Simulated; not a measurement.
A nudged elastic band was laid between two geometries of FH + H4OSi (8 atoms, charge 0, multiplicity 1).

Computed with RKS PBE-D4/def2-SVP.

```yaml
movable_images: 5
climbing_image: yes
spring: 5.0 eV/Å²
optimiser: quadratic models (default)
start_path: through a guess of the saddle point
force_threshold: 0.05 eV/Å
iteration_limit: 60
end_points: relaxed
```

First end point:

```xyz
8
Properties=species:S:1:pos:R:3
Si -0.112 0.112 -0.152
H -0.151 0.074 1.371
H 1.305 0.252 -0.600
O -0.908 1.481 -0.715
H -1.874 1.477 -0.603
H -0.748 -1.155 -0.652
F 1.316 -1.960 1.350
H 0.844 -1.271 1.785
```

Last end point:

```xyz
8
Properties=species:S:1:pos:R:3
Si -0.093 -0.211 -0.742
H 1.287 -0.405 3.247
H 1.327 0.226 -0.872
O -0.991 1.181 -0.580
H -1.958 1.076 -0.610
H -0.571 -1.064 -1.882
F -0.229 -1.153 0.597
H 0.898 -0.640 2.627
```

(1) What changes between the two ends?

(2) What energy profile does the band end with?

(3) What is the geometry of the highest image?

## Answers

(1) Bonds broken: Si1–H2, F7–H8. Bonds formed: Si1–F7, H2–H8. FH + H4OSi becomes FH3OSi + H2.

(2) The run converged. The highest image is number 2 of 0 to 6, 0.86 eV above the first end and 2.10 eV above the last; the last end lies 1.24 eV below the first. A structure lower than the last end lies on the path between it and the top, so the climb from that side starts below the end, which may itself be a saddle point or a shallow side well. Neighbouring images differ by up to 1.9 eV, so the band resolves the path poorly. A vibrational analysis at the climbing image gives one clearly imaginary mode, 812i cm⁻¹: a first-order saddle point. The orbitals stay closed-shell, which can raise the energy where a bond breaks towards radicals; this wasn't checked here.

```tsv
image	path coordinate (Å)	energy (eV)	Si1–H2 (Å)	F7–H8 (Å)	Si1–F7 (Å)
0	0.00	0.00	1.52	0.94	2.93
1	0.78	0.17	1.55	0.96	2.56
2	1.56	0.86	1.75	1.18	1.98
3	3.01	-1.02	2.84	1.97	1.65
4	4.47	-1.25	3.93	2.41	1.64
5	5.92	-1.24	4.30	2.38	1.64
6	7.37	-1.24	4.23	2.38	1.64
```

(3) 
```xyz
8
Properties=species:S:1:pos:R:3
Si 0.123 -0.192 -0.173
H -0.480 -0.131 1.466
H 1.409 0.118 -0.861
O -0.651 1.281 -0.470
H -1.544 1.369 -0.092
H -0.676 -1.341 -0.704
F 1.194 -1.323 1.046
H 0.294 -0.773 1.572
```

Time of the run: 4.7 min on 1 thread of Arm Neoverse V2 (shared host), peak memory 0.12 GiB.
